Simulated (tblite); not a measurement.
**A workflow on C4H5S (SMILES CC#CC[S])**

Wanted: the harmonic vibrations (GFN2-xTB), then the harmonic vibrations of C4H5S. The setting varied is the displacement. 

The calculation is run with tblite 0.8.0.

6 further runs of the same task are left out: 6 set aside as unsound or not needed.

## (1) The system as given

C4H5S: 10 atoms, total charge 0, spin state doublet. As SMILES, `CC#CC[S]`. Geometry: optimised at GFN2-xTB.

Bond lengths: C1–C2 1.444 Å, C2–C3 1.200 Å, C3–C4 1.440 Å, C4–S5 1.815 Å, C1–H6 1.090 Å, C1–H7 1.090 Å, C1–H8 1.090 Å, C4–H9 1.093 Å, C4–H10 1.093 Å. Some angles: C1–C2–C3 177.7°, C2–C3–C4 176.3°, C3–C4–S5 111.5°, C2–C1–H6 109.9°, C2–C1–H7 110.1°, C2–C1–H8 109.8°, C3–C4–H9 110.9°, C3–C4–H10 111.0°, S5–C4–H9 107.0°, S5–C4–H10 107.0°.

## (2) The harmonic vibrations at GFN2-xTB (run 2)

Contents of run.py:

```python
"""GFN2-xTB harmonic vibrations"""
import json
import numpy as np
from tblite.interface import Calculator
from ase.data import atomic_masses

symbols = ["C", "C", "C", "C", "S", "H", "H", "H", "H", "H"]
numbers = np.array([6, 6, 6, 6, 16, 1, 1, 1, 1, 1])
positions = np.array([  # bohr
    [-2.468449, -3.030140, 0.304352],
    [-0.690958, -0.966500, 0.132853],
    [0.846760, 0.698006, 0.032227],
    [2.571437, 2.792601, -0.173526],
    [1.117913, 5.469982, -1.748365],
    [-3.854816, -2.641346, 1.776301],
    [-1.481001, -4.779543, 0.757451],
    [-3.446394, -3.258615, -1.493220],
    [4.235352, 2.272250, -1.281253],
    [3.170174, 3.443287, 1.693145],
])

calculator = Calculator("GFN2-xTB", numbers, positions, charge=0, uhf=1)
calculator.set("verbosity", 0)
calculator.set("accuracy", 0.01)
wfn = calculator.singlepoint()
h = 0.002  # bohr
n = positions.size
H, D = np.zeros((n, n)), np.zeros((n, 3))
for a in range(n):
    g, d = [], []
    for sign in (1, -1):
        x = positions.ravel().copy()
        x[a] += sign * h
        calculator.update(x.reshape(-1, 3))
        y = calculator.singlepoint()
        g.append(y.get('gradient').ravel())
        d.append(y.get('dipole'))
    H[a], D[a] = (g[0] - g[1]) / (2 * h), (d[0] - d[1]) / (2 * h)
mass = np.repeat(atomic_masses[numbers], 3)
H = (H + H.T) / 2 / np.sqrt(np.outer(mass, mass))
# project out translations and rotations
com = positions - atomic_masses[numbers] @ positions / atomic_masses[numbers].sum()
T = [np.tile(v, len(numbers)) for v in np.eye(3)] + [np.cross(com, v).ravel() for v in np.eye(3)]
U, sv, _ = np.linalg.svd((np.array(T) * np.sqrt(mass)).T)
Q = U[:, (sv > 1e-3 * sv.max()).sum():]
w, V = np.linalg.eigh(Q.T @ H @ Q)
freq = np.sign(w) * np.sqrt(np.abs(w)) * 5140.487
inten = (((Q @ V).T / np.sqrt(mass)) @ D) ** 2
inten = inten.sum(axis=1) * 974.88
print(f"E = {wfn.get('energy'):.8f} Eh, max gradient {np.abs(wfn.get('gradient')).max():.2e} Eh/bohr")
print("mode   frequency/cm^-1   IR/(km/mol)")
for i, (v, s) in enumerate(zip(freq, inten), 1):
    print(f"{i:4d} {v:14.2f} {s:14.3f}")
zpe = freq[freq > 0].sum() / 2 / 219474.63
print(f"imaginary modes: {(freq < -10).sum()}, zero-point energy {zpe:.6f} Eh = {zpe * 27.211386:.4f} eV")
out = {k: np.asarray(wfn.get(k)).tolist() for k in ("energy", "gradient", "charges", "dipole", "orbital-energies", "orbital-occupations")}
out.update(symbols=symbols, positions=(positions * 0.529177210903).tolist(), frequencies=freq.tolist(), intensities=inten.tolist(), zpe=zpe)
json.dump(out, open("results.json", "w"))
```

The run is started by

```sh
$ python run.py
```

Log:

```text
E = -14.25201215 Eh, max gradient 2.97e-05 Eh/bohr
mode   frequency/cm^-1   IR/(km/mol)
   1           1.71          0.299
   2         101.56          1.589
   3         209.45          7.519
   4         258.90          2.259
   5         297.94          0.153
   6         391.43          1.062
   7         692.06          9.508
   8         781.54          2.902
   9         795.98          5.205
  10        1019.11          8.924
  11        1021.50          8.089
  12        1086.06          3.402
  13        1171.05          8.996
  14        1224.54         12.281
  15        1375.86          4.759
  16        1388.15          4.783
  17        1449.32          6.236
  18        1449.60          6.210
  19        2385.83        128.334
  20        2930.20          2.806
  21        2943.10          4.618
  22        3004.35         20.288
  23        3005.85         18.101
  24        3012.10         21.025
imaginary modes: 0, zero-point energy 0.072895 Eh = 1.9836 eV
```

It took 0.92 s on 1 thread of Intel Xeon at 2.70GHz, shared host.

## (3) Vibrational wavenumbers at GFN2-xTB (run 3)

Contents of calc.py:

```python
import json
import numpy as np
from tblite.interface import Calculator
from ase.data import atomic_masses

symbols = ["C", "C", "C", "C", "S", "H", "H", "H", "H", "H"]
numbers = np.array([6, 6, 6, 6, 16, 1, 1, 1, 1, 1])
positions = np.array([  # bohr
    [-2.468449, -3.030140, 0.304352],
    [-0.690958, -0.966500, 0.132853],
    [0.846760, 0.698006, 0.032227],
    [2.571437, 2.792601, -0.173526],
    [1.117913, 5.469982, -1.748365],
    [-3.854816, -2.641346, 1.776301],
    [-1.481001, -4.779543, 0.757451],
    [-3.446394, -3.258615, -1.493220],
    [4.235352, 2.272250, -1.281253],
    [3.170174, 3.443287, 1.693145],
])

xtb = Calculator("GFN2-xTB", numbers, positions, charge=0, uhf=1)
xtb.set("verbosity", 0)
xtb.set("accuracy", 0.01)
sp = xtb.singlepoint()
h = 0.005  # bohr
n = positions.size
H, D = np.zeros((n, n)), np.zeros((n, 3))
for a in range(n):
    g, d = [], []
    for sign in (1, -1):
        x = positions.ravel().copy()
        x[a] += sign * h
        xtb.update(x.reshape(-1, 3))
        y = xtb.singlepoint()
        g.append(y.get('gradient').ravel())
        d.append(y.get('dipole'))
    H[a], D[a] = (g[0] - g[1]) / (2 * h), (d[0] - d[1]) / (2 * h)
mass = np.repeat(atomic_masses[numbers], 3)
H = (H + H.T) / 2 / np.sqrt(np.outer(mass, mass))
# project out translations and rotations
com = positions - atomic_masses[numbers] @ positions / atomic_masses[numbers].sum()
T = [np.tile(v, len(numbers)) for v in np.eye(3)] + [np.cross(com, v).ravel() for v in np.eye(3)]
U, sv, _ = np.linalg.svd((np.array(T) * np.sqrt(mass)).T)
Q = U[:, (sv > 1e-3 * sv.max()).sum():]
w, V = np.linalg.eigh(Q.T @ H @ Q)
freq = np.sign(w) * np.sqrt(np.abs(w)) * 5140.487
inten = (((Q @ V).T / np.sqrt(mass)) @ D) ** 2
inten = inten.sum(axis=1) * 974.88
print(f"E = {sp.get('energy'):.8f} Eh, max gradient {np.abs(sp.get('gradient')).max():.2e} Eh/bohr")
print("mode   frequency/cm^-1   IR/(km/mol)")
for i, (v, s) in enumerate(zip(freq, inten), 1):
    print(f"{i:4d} {v:14.2f} {s:14.3f}")
zpe = freq[freq > 0].sum() / 2 / 219474.63
print(f"imaginary modes: {(freq < -10).sum()}, zero-point energy {zpe:.6f} Eh = {zpe * 2625.4996:.4f} kJ/mol")
out = {k: np.asarray(sp.get(k)).tolist() for k in ("energy", "gradient", "charges", "dipole", "orbital-energies", "orbital-occupations")}
out.update(symbols=symbols, positions=(positions * 0.529177210903).tolist(), frequencies=freq.tolist(), intensities=inten.tolist(), zpe=zpe)
json.dump(out, open("results.json", "w"))
```

The run is started by

```sh
$ python calc.py
```

Log:

```text
E = -14.25201215 Eh, max gradient 2.97e-05 Eh/bohr
mode   frequency/cm^-1   IR/(km/mol)
   1          -4.56          0.299
   2         101.55          1.589
   3         209.43          7.519
   4         258.87          2.258
   5         297.92          0.153
   6         391.40          1.063
   7         692.06          9.508
   8         781.52          2.902
   9         795.98          5.205
  10        1019.10          8.925
  11        1021.48          8.088
  12        1086.05          3.401
  13        1171.05          8.995
  14        1224.54         12.282
  15        1375.84          4.759
  16        1388.14          4.783
  17        1449.32          6.224
  18        1449.58          6.222
  19        2385.84        128.336
  20        2930.22          2.806
  21        2943.12          4.618
  22        3004.37         20.287
  23        3005.87         18.103
  24        3012.12         21.024
imaginary modes: 0, zero-point energy 0.072891 Eh = 191.3748 kJ/mol
```

Wall time 0.88 s (1 thread of Intel Xeon at 2.70GHz, shared host).

## (4) Outcome

| quantity | value |
| --- | --- |
| run 2, GFN2-xTB: total energy | -14.25201 Eh |
| run 2, GFN2-xTB: dipole moment | 2.90 D |
| run 2, GFN2-xTB: HOMO energy (as the program lists it) | -10.20 eV |
| run 2, GFN2-xTB: LUMO energy (as the program lists it) | -5.35 eV |
| run 2, GFN2-xTB: largest force on an atom | 0.002 eV/Å |
| run 2, GFN2-xTB: lowest harmonic wavenumber | 2 cm⁻¹ |
| run 2, GFN2-xTB: highest harmonic wavenumber | 3012 cm⁻¹ |
| run 2, GFN2-xTB: zero-point energy | 191.4 kJ/mol |
| run 3, GFN2-xTB: lowest harmonic wavenumber | 5i cm⁻¹ (imaginary) |

What this shows: All 24 modes (run 2, GFN2-xTB) are real, though the softest (2 cm⁻¹) is within numerical noise. 
